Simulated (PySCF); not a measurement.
The gradient vanishes at this geometry of hydrogen peroxide.

```xyz
4

O     -0.6099     0.2205     0.3930
O      0.5998     0.2516    -0.3909
H     -1.1969    -0.2631    -0.2100
H      1.2080    -0.2114     0.2071
```
Charge 0, spin multiplicity 1.

Problem. Minimum or saddle, according to B3LYP-D3(BJ)/def2-SVP, restricted, density fitting (PySCF)?

Solution. Minimum. Vibrational wavenumbers (cm⁻¹): 322, 961, 1309, 1459, 3758, 3759. Grid noise in these wavenumbers is a few cm⁻¹.
